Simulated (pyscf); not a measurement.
HS–Zn–SH (SMILES [SH][Zn][SH]) + CH₃• (SMILES [CH3]) -> H₃C–SH (SMILES CS) + [HS–Zn]• (SMILES [SH][Zn]), a substitution at S (doublet surface; S–Zn broken, C–S formed). Single points on ωB97X-D3(BJ)/def2-SVP structures (PySCF, gas phase). Energies in kJ/mol from the separated reactants.

AM1 to PM7: differences of heats of formation from MOPAC, which are fitted to 298 K values and so differ in kind from electronic energies by zero-point and thermal terms. Open shells are spin-unrestricted. 

Question: In single points PM6 puts the saddle at -8.3 kJ/mol and the reaction energy at +3.1 kJ/mol. Should these be trusted to within a few kcal/mol? Compare with ωB97M-D3(BJ)/def2-TZVP.

Answer: ωB97M-D3(BJ)/def2-TZVP gives ΔE‡ = 52.2 kJ/mol and ΔE = +17.9 kJ/mol. PM6 lies 60.5 kJ/mol under it in the barrier and 14.8 kJ/mol under it in the reaction energy, so on this step it does not hold to within 12.6 kJ/mol. At PM6 this geometry lies under both the separated reactants and the separated products, so its ΔE‡ may be no barrier of that level. ωB97M-D3(BJ)/def2-TZVP has limits of its own. On the product side the descent ends in an adduct with a S–Zn contact, 48.3 kJ/mol under the separated species and 70.0 kJ/mol under the saddle at ωB97X-D3(BJ)/def2-TZVP. What is counted as broken (S–Zn) persists as a longer contact in the product adduct; parting that adduct is a step of its own. One saddle was located; it need not be the lowest between these sides. The angle at the attacked S is 173°. In the def2 sets elements up to Kr have no core potential.
